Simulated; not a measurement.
Born–Oppenheimer molecular dynamics of H4OSi (6 atoms, charge 0, multiplicity 1). It starts at the highest image of a converged band. Of that band: Neighbouring images differ by up to 2.4 eV, so the band resolves the path poorly. A vibrational analysis at the climbing image gives one clearly imaginary mode, 1749i cm⁻¹: a first-order saddle point.

These are results of RKS BHLYP/6-31G*, not measurements.

```json
{
 "ensemble": "NVE (velocity Verlet)",
 "time step": "0.5 fs",
 "steps asked": "200",
 "starting velocities drawn for": "300 K",
 "seed": "3738"
}
```

Frames 1 fs apart, positions in Å, forces in eV/Å.

Velocities at 85 fs (Å/ps):

```
Si -2.72 -0.84 -4.39
O 2.17 5.27 9.33
H 34.01 -28.38 1.35
H -3.29 -38.97 17.19
H -0.38 4.67 -16.93
H 10.98 2.40 -27.29
```

```xyz
6
Properties=species:S:1:pos:R:3:forces:R:3 time_fs=85 energy_less_start_eV=-0.243 T=771
Si -0.028 0.033 -0.854 -0.54 0.06 0.03
O 1.031 0.103 2.276 1.32 1.31 2.44
H 1.290 0.011 3.281 -0.79 0.50 -3.37
H 1.364 1.004 1.988 -0.58 -1.85 0.83
H -1.140 0.853 -0.233 0.29 0.36 0.24
H -1.184 -0.789 -1.396 0.31 -0.39 -0.16
6
Properties=species:S:1:pos:R:3:forces:R:3 time_fs=86 energy_less_start_eV=-0.337 T=947
Si -0.031 0.033 -0.858 -0.40 0.06 0.00
O 1.034 0.108 2.286 0.48 -0.94 2.76
H 1.320 -0.015 3.266 -0.79 0.57 -2.99
H 1.358 0.958 2.009 0.25 0.35 0.13
H -1.139 0.859 -0.249 0.22 0.35 0.25
H -1.172 -0.788 -1.424 0.24 -0.38 -0.15
6
Properties=species:S:1:pos:R:3:forces:R:3 time_fs=87 energy_less_start_eV=-0.360 T=992
Si -0.034 0.032 -0.863 -0.28 0.07 -0.02
O 1.037 0.113 2.298 -0.98 -3.48 2.23
H 1.343 -0.036 3.224 -0.42 0.38 -1.48
H 1.356 0.916 2.030 1.33 3.07 -0.84
H -1.136 0.869 -0.263 0.16 0.32 0.24
H -1.157 -0.791 -1.453 0.18 -0.36 -0.13
6
Properties=species:S:1:pos:R:3:forces:R:3 time_fs=88 energy_less_start_eV=-0.332 T=939
Si -0.037 0.031 -0.867 -0.17 0.07 -0.03
O 1.039 0.116 2.311 -2.29 -3.72 -0.16
H 1.362 -0.053 3.168 0.53 -0.18 1.28
H 1.365 0.902 2.044 1.70 3.87 -1.21
H -1.131 0.882 -0.274 0.11 0.26 0.21
H -1.141 -0.798 -1.484 0.13 -0.31 -0.09
6
Properties=species:S:1:pos:R:3:forces:R:3 time_fs=89 energy_less_start_eV=-0.328 T=932
Si -0.040 0.030 -0.871 -0.09 0.07 -0.05
O 1.040 0.117 2.324 -2.64 -0.92 -3.43
H 1.386 -0.072 3.124 1.73 -0.87 3.88
H 1.391 0.924 2.047 0.84 1.75 -0.54
H -1.126 0.897 -0.283 0.06 0.18 0.16
H -1.123 -0.807 -1.516 0.09 -0.23 -0.03
6
Properties=species:S:1:pos:R:3:forces:R:3 time_fs=90 energy_less_start_eV=-0.382 T=1035
Si -0.043 0.029 -0.876 -0.02 0.08 -0.06
O 1.039 0.117 2.335 -1.58 1.63 -3.83
H 1.427 -0.099 3.116 1.77 -0.85 3.39
H 1.423 0.962 2.045 -0.26 -0.81 0.36
H -1.119 0.914 -0.291 0.03 0.09 0.10
H -1.105 -0.819 -1.547 0.05 -0.14 0.04
6
Properties=species:S:1:pos:R:3:forces:R:3 time_fs=91 energy_less_start_eV=-0.414 T=1093
Si -0.046 0.029 -0.880 0.04 0.08 -0.06
O 1.037 0.118 2.343 0.44 2.30 -1.50
H 1.483 -0.133 3.138 0.43 -0.05 0.54
H 1.454 0.993 2.046 -0.94 -2.28 0.88
H -1.113 0.932 -0.298 0.01 -0.01 0.03
H -1.086 -0.832 -1.579 0.02 -0.04 0.11
6
Properties=species:S:1:pos:R:3:forces:R:3 time_fs=92 energy_less_start_eV=-0.321 T=919
Si -0.049 0.028 -0.885 0.10 0.08 -0.07
O 1.036 0.121 2.351 2.06 1.92 0.67
H 1.544 -0.168 3.166 -0.95 0.73 -1.75
H 1.476 1.003 2.056 -1.19 -2.69 1.00
H -1.106 0.950 -0.304 -0.02 -0.11 -0.04
H -1.067 -0.845 -1.609 0.00 0.07 0.19
6
Properties=species:S:1:pos:R:3:forces:R:3 time_fs=93 energy_less_start_eV=-0.243 T=772
Si -0.052 0.027 -0.889 0.16 0.07 -0.07
O 1.036 0.125 2.359 2.74 1.04 1.90
H 1.595 -0.196 3.178 -1.78 1.14 -2.75
H 1.487 0.988 2.074 -1.03 -2.20 0.78
H -1.100 0.967 -0.311 -0.05 -0.20 -0.10
H -1.048 -0.858 -1.637 -0.04 0.16 0.25
6
Properties=species:S:1:pos:R:3:forces:R:3 time_fs=94 energy_less_start_eV=-0.272 T=824
Si -0.055 0.027 -0.894 0.24 0.07 -0.08
O 1.037 0.129 2.369 2.40 -0.42 2.54
H 1.631 -0.214 3.164 -2.08 1.16 -2.81
H 1.489 0.952 2.100 -0.41 -0.78 0.20
H -1.094 0.981 -0.319 -0.08 -0.27 -0.15
H -1.029 -0.869 -1.664 -0.08 0.23 0.30
6
Properties=species:S:1:pos:R:3:forces:R:3 time_fs=95 energy_less_start_eV=-0.327 T=928
Si -0.058 0.026 -0.898 0.33 0.06 -0.08
O 1.040 0.133 2.379 1.04 -2.28 2.67
H 1.646 -0.221 3.124 -1.80 0.78 -2.06
H 1.486 0.909 2.128 0.68 1.47 -0.68
H -1.089 0.994 -0.329 -0.12 -0.32 -0.19
H -1.011 -0.878 -1.687 -0.13 0.29 0.33
6
Properties=species:S:1:pos:R:3:forces:R:3 time_fs=96 energy_less_start_eV=-0.326 T=927
Si -0.061 0.026 -0.903 0.44 0.06 -0.07
O 1.044 0.136 2.392 -0.96 -3.08 1.72
H 1.645 -0.220 3.065 -0.65 -0.17 -0.38
H 1.491 0.880 2.149 1.54 3.23 -1.40
H -1.085 1.003 -0.340 -0.17 -0.34 -0.21
H -0.994 -0.884 -1.707 -0.18 0.31 0.34
```

Of the whole run (100 fs, mean temperature of the second half 1087 K): The conserved energy stayed within 1.1 meV per atom of its start (net change -0.49 meV per atom), so the integration is sound. The kinetic energy rose, since the run started high on the potential surface and went downhill. It ends in pieces (H2O + H2Si), so much of that is their flight and rotation, not heat. A run of 0.1 ps of so small a system gives no equilibrium averages. The orbitals stay closed-shell, which can raise the energy where a bond breaks towards radicals; this wasn't checked here.

Run time: 2.9 min on 1 thread of Arm Neoverse V2, with other jobs on the host, peak memory 0.082 GiB.
